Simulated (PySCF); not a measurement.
# One shape, several levels: CH5P (SMILES C=[PH3])

Aim: a comparison of 6 runs (MP2/STO-3G, CCSDT(Q)/STO-3G, CCSDT/STO-3G, CISD/STO-3G, CCSD(T)/STO-3G, FCI/STO-3G) of CH5P. 

The results are computed with PySCF 2.14.0.

3 further runs of the same task are left out: 3 set aside as unsound or not needed.

## 1. The molecule

The species is CH5P (7 atoms), meant as a singlet with charge 0. SMILES: `C=[PH3]`. Geometry: relaxed at GFN2-xTB.

Bond lengths: C1–P2 1.692 Å, C1–H3 1.088 Å, C1–H4 1.088 Å, P2–H5 1.426 Å, P2–H6 1.380 Å, P2–H7 1.380 Å. Angles: C1–P2–H5 137.6°, C1–P2–H6 109.7°, C1–P2–H7 109.8°, P2–C1–H3 110.9°, P2–C1–H4 110.8°, H5–P2–H6 96.2°, H5–P2–H7 96.2°, H6–P2–H7 102.0°, H3–C1–H4 111.4°.

## 2. The energy at MP2/STO-3G (run 1)

Input file calc.py:

```python
# C=[PH3]
from pyscf import gto, scf, mp

system = gto.M(
    atom=[
    ('C', (-0.281680, -1.050340, 0.348250)),
    ('P', (0.149100, 0.529870, -0.077390)),
    ('H', (0.421910, -1.770040, -0.065370)),
    ('H', (-1.301990, -1.269010, 0.039840)),
    ('H', (0.297370, 1.296230, -1.271240)),
    ('H', (-0.671430, 1.427630, 0.575220)),
    ('H', (1.386720, 0.835670, 0.450710)),
],
    max_memory=1860,
    basis='sto-3g',
    verbose=3,
)

mf = scf.RHF(system)
mf.conv_tol = 1e-10
mf.kernel()
if not mf.converged:
    mf = mf.newton().run(mf.mo_coeff, mf.mo_occ)

pt = mp.MP2(mf, frozen=6).run()
etot = pt.e_tot
print(f'total energy: {etot:.8f} hartree')
```

Launch:

```sh
$ OMP_NUM_THREADS=1 python calc.py
```

Log:

```text
converged SCF energy = -377.041002193859
E(RMP2) = -377.135161757047  E_corr = -0.0941595631886993
E(SCS-RMP2) = -377.146293977536  E_corr = -0.10529178367784
total energy: -377.13516176 hartree
```

It took 0.58 s on 1 thread of Arm Neoverse V2, shared host; peak memory 0.12 GiB.

## 3. A single-point energy at CCSDT(Q)/STO-3G (run 2)

Input file run.py:

```python
from pyscf import gto, cc

molecule = gto.Mole()
molecule.atom = [
    ('C', (-0.281680, -1.050340, 0.348250)),
    ('P', (0.149100, 0.529870, -0.077390)),
    ('H', (0.421910, -1.770040, -0.065370)),
    ('H', (-1.301990, -1.269010, 0.039840)),
    ('H', (0.297370, 1.296230, -1.271240)),
    ('H', (-0.671430, 1.427630, 0.575220)),
    ('H', (1.386720, 0.835670, 0.450710)),
]
molecule.verbose = 4
molecule.basis = 'sto-3g'
molecule.max_memory = 1860
molecule.build()

myscf = molecule.RHF()
myscf.conv_tol = 1e-10
myscf.kernel()
if not myscf.converged:
    myscf = myscf.newton().run(myscf.mo_coeff, myscf.mo_occ)

mycc = cc.CCSDT(myscf, frozen=6)
mycc.kernel()
e_bracket, e_q = mycc.ccsdt_q()
energy = mycc.e_tot + e_q
print('Final energy', energy)
```

Launch:

```sh
$ OMP_NUM_THREADS=1 python run.py
```

Log:

```text
PySCF version 2.14.0

[... 59 lines left out ...]
converged SCF energy = -377.041002193859
[... 16 lines left out ...]
WARN: A large `blksize` is being used, which may cause large memory consumption
[... 12 lines left out ...]
Init t2, MP2 energy = -377.135161757571  E_corr(MP2) -0.094159563712
[... 15 lines left out ...]
RCCSDT converged
[... 5 lines left out ...]
Final energy -377.1743087027835
```

Run time: 1.4 s. Hardware: 1 thread of Arm Neoverse V2, shared host; peak memory 0.12 GiB.

## 4. The energy at CCSDT/STO-3G (run 3)

Input file calc.py:

```python
from pyscf import gto, cc

mol = gto.Mole()
mol.atom = '''
C     -0.532298    -1.984855     0.658097
P      0.281758     1.001309    -0.146246
H      0.797294    -3.344891    -0.123531
H     -2.460405    -2.398081     0.075287
H      0.561948     2.449520    -2.402295
H     -1.268819     2.697830     1.087008
H      2.620521     1.579187     0.851718
'''
mol.spin = 0
mol.max_memory = 1860
mol.basis = 'sto-3g'
mol.verbose = 4
mol.unit = 'bohr'
mol.build()

calc0 = mol.RHF()
calc0.conv_tol = 1e-10
calc0.kernel()
if not calc0.converged:
    calc0 = calc0.newton().run(calc0.mo_coeff, calc0.mo_occ)

mycc = cc.CCSDT(calc0, frozen=6)
mycc.kernel()
e_tot = mycc.e_tot
print(f'total energy: {e_tot:.8f} hartree')
```

Launch:

```sh
$ OMP_NUM_THREADS=1 python calc.py
```

Log:

```text
PySCF version 2.14.0

[... 59 lines left out ...]
converged SCF energy = -377.041002180467
[... 16 lines left out ...]
WARN: A large `blksize` is being used, which may cause large memory consumption
[... 12 lines left out ...]
Init t2, MP2 energy = -377.135161749914  E_corr(MP2) -0.094159569447
[... 15 lines left out ...]
RCCSDT converged
[... 3 lines left out ...]
total energy: -377.17423445 hartree
```

Wall time 0.96 s (1 thread of Arm Neoverse V2, shared host); peak memory 0.12 GiB.

Runs 4 to 5 aren't shown in full; the table further down has their settings and results.

## 5. A single-point energy at FCI/STO-3G (run 6)

Input file input.xyz:

```xyz
7
CH5P
C     -0.281680    -1.050340     0.348250
P      0.149100     0.529870    -0.077390
H      0.421910    -1.770040    -0.065370
H     -1.301990    -1.269010     0.039840
H      0.297370     1.296230    -1.271240
H     -0.671430     1.427630     0.575220
H      1.386720     0.835670     0.450710
```

Input file job.py:

```python
# C=[PH3]
from pyscf import gto, scf, mcscf
from pyscf import fci

molecule = gto.M(
    atom='input.xyz',
    basis='sto-3g',
    verbose=4,
    max_memory=1860,
)

hf = scf.RHF(molecule)
hf.conv_tol = 1e-10
hf.kernel()
if not hf.converged:
    hf = hf.newton().run(hf.mo_coeff, hf.mo_occ)

cas = mcscf.CASCI(hf, hf.mo_coeff.shape[-1] - 6, (molecule.nelec[0] - 6, molecule.nelec[1] - 6))  # full CI above the frozen core
cas.fcisolver = fci.direct_spin0.FCI(molecule)  # even spin states alone
cas.kernel()
print('<S^2> = %.4f' % cas.fcisolver.spin_square(cas.ci, cas.ncas, cas.nelecas)[0])
energy = cas.e_tot
print(f'total energy: {energy:.8f} hartree')
```

Launch:

```sh
$ OMP_NUM_THREADS=1 python job.py
```

Log:

```text
PySCF version 2.14.0

[... 59 lines left out ...]
converged SCF energy = -377.041002193859
[... 1 line left out ...]
******** <class 'pyscf.mcscf.casci.CASCI'> ********
CAS (7e+7e, 13o), ncore = 6, nvir = 0
natorb = False
canonicalization = True
sorting_mo_energy = False
******** <class 'pyscf.fci.direct_spin0.FCISolver'> ********
max. cycles = 100
conv_tol = 1e-10
davidson only = False
linear dependence = 1e-14
level shift = 0.001
max iter space = 12
nroots = 1
pspace_size = 400
spin = None
Density matrix diagonal elements [1.98875641 1.98221291 1.97317789 1.973341   1.96696694 1.97343179
 1.9375369  0.07815224 0.02985375 0.02934922 0.02289833 0.02278165
 0.02154097]
CASCI converged
CASCI E = -377.174312809783  E(CI) = -37.0405922013198  S^2 = 0.0000000
<S^2> = 0.0000
total energy: -377.17431281 hartree
```

It took 46 s on 1 thread of Arm Neoverse V2, shared host; peak memory 0.76 GiB.

## 6. The series

```tsv
run	level	energy (Eh)	dipole moment (D) of the reference	HOMO energy (eV)	LUMO energy (eV)	wall time
1	MP2/STO-3G	-377.135162	3.85	-4.52	10.69	0.58 s
2	CCSDT(Q)/STO-3G	-377.174309	3.85	-4.52	10.69	1.4 s
3	CCSDT/STO-3G	-377.174234	3.85	-4.52	10.69	0.96 s
4	CISD/STO-3G	-377.163348	3.85	-4.52	10.69	0.62 s
5	CCSD(T)/STO-3G	-377.173623	3.85	-4.52	10.69	0.6 s
6	FCI/STO-3G	-377.174313	3.85	-4.52	10.69	46 s
```

## 7. Outcome

| quantity | value |
| --- | --- |
| run 6: total energy | -377.17431 Eh |
| run 6: dipole moment (Hartree–Fock density) | 3.85 D |
| run 6: HOMO energy (Hartree–Fock orbitals) | -4.52 eV |
| run 6: LUMO energy (Hartree–Fock orbitals) | 10.69 eV |
| run 6: HOMO–LUMO gap (Hartree–Fock orbitals) | 15.21 eV |
| run 6: correlation energy (6 core orbitals frozen) | -133.3 mEh |

What this shows: Against full CI in this basis: MP2 +39.2 mEh; CCSDT(Q) +0.0 mEh; CCSDT +0.1 mEh; CISD +11.0 mEh; CCSD(T) +0.7 mEh. In runs 1, 2, 3, 4, 5, 6 the basis is minimal, so the values are rough. All runs together took 50 s, the longest 46 s.
